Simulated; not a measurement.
Predict the output of the script below (Python API).

`run_composite.py`:
```python
'''A composite energy for H4NSi: DFT geometry, MP2 basis limit, coupled-cluster correction.'''

import itertools
import warnings

import dft
from ase.data import atomic_numbers, covalent_radii
import numpy as np


def main() -> None:
    warnings.simplefilter('ignore', dft.DeckWarning)

    mol = (
        dft.Crystal.molecule()
        .atom('N', [-0.1416, -0.9006, -0.063])
        .atom('Si', [0.2744, 0.754, 0.1667])
        .atom('H', [0.5548, -1.4072, -0.4385])
        .atom('H', [-0.4118, -1.2704, 0.7958])
        .atom('H', [0.682, 1.2738, -1.1713])
        .atom('H', [-0.9156, 1.4865, 0.6642])
    )

    calculation = mol.calculation()
    calculation = calculation.basis(gaussian='def2-SVP')
    calculation = calculation.functional('b3lyp')
    calculation = calculation.spin('collinear', total=1)
    symbols = [site.symbol for site in mol.cartesian_sites]
    start = np.array([site.position_ang for site in mol.cartesian_sites], dtype=float)
    rep = calculation.relax(force_tolerance=0.01, max_steps=100).run(threads=1, pin='off').report
    end = np.array(rep['positions_ang'])
    # pairs closer than 1.2 times the sum of covalent radii, before or after
    radius = [covalent_radii[atomic_numbers[s]] for s in symbols]
    span = lambda where, i, j: np.linalg.norm(where[i] - where[j])
    bonded = [(i, j) for i, j in itertools.combinations(range(len(symbols)), 2) if min(span(start, i, j), span(end, i, j)) < 1.2 * (radius[i] + radius[j])]
    print('pair        before    after (A)')
    for i, j in bonded:
        print(f'{symbols[i]}{i}-{symbols[j]}{j}'.ljust(10), f'{span(start, i, j):8.4f} {span(end, i, j):8.4f}')

    minimum = dft.Crystal.molecule()
    for symbol, place in zip(symbols, end):
        minimum = minimum.atom(symbol, place.tolist())
    at_minimum = minimum.calculation().spin('collinear', total=1)
    # MP2 extrapolated to the basis limit, plus the small-basis difference CCSD(T) - MP2
    level = lambda method, basis: at_minimum.basis(gaussian=basis).correlation(method).run(threads=1, pin='off').report
    small, large, cluster = level('mp2', 'cc-pVDZ'), level('mp2', 'cc-pVTZ'), level('ccsd_t', 'cc-pVDZ')
    corr = lambda each: (each['free_energy_ev'] - each['reference_energy_ev']) / 27.211386246
    mp2_limit = (27 * corr(large) - 8 * corr(small)) / 19
    pieces = {'HF / cc-pVTZ': large['reference_energy_ev'] / 27.211386246, 'MP2 correlation, DZ-TZ limit': mp2_limit, 'CCSD(T) - MP2 / cc-pVDZ': corr(cluster) - corr(small)}
    for name, value in pieces.items():
        print(f'{name:32s} {value:14.6f} Ha')
    print(f'{"sum":32s} {sum(pieces.values()):14.6f} Ha')
    print('T1 diagnostic', round(cluster['correlation']['coupled_cluster']['t1_diagnostic'], 4))


if __name__ == '__main__':
    main()
```

Running `python run_composite.py` prints:
```text
pair        before    after (A)
N0-Si1       1.7215   1.7462
N0-H2        0.9395   1.0168
N0-H3        0.9733   1.0168
Si1-H4       1.4922   1.5013
Si1-H5       1.4833   1.5013
HF / cc-pVTZ                        -345.726852 Ha
MP2 correlation, DZ-TZ limit          -0.354920 Ha
CCSD(T) - MP2 / cc-pVDZ               -0.038225 Ha
sum                                 -346.119996 Ha
T1 diagnostic 0.0166
```

Total energies depend on the basis set; only differences at equal settings carry meaning. The sum leaves out core correlation, relativity, the Hartree-Fock basis error and zero-point energy; a DZ-TZ extrapolation is rough. The run takes the species as open-shell (spin multiplicity 2), which needn't be its ground state. b3lyp holds the VWN-RPA fit, as in Gaussian; the form of ORCA and Turbomole is b3lyp5. Inner cores stay frozen, so this is valence correlation. For Al to Cl the sets with a tight d function, cc-pV(X+d)Z, are usual. An extrapolation from small basis sets is rough. It ran for 15 s on 1 thread of Arm Neoverse V1, with other jobs on the host, peak memory 0.26 GiB.
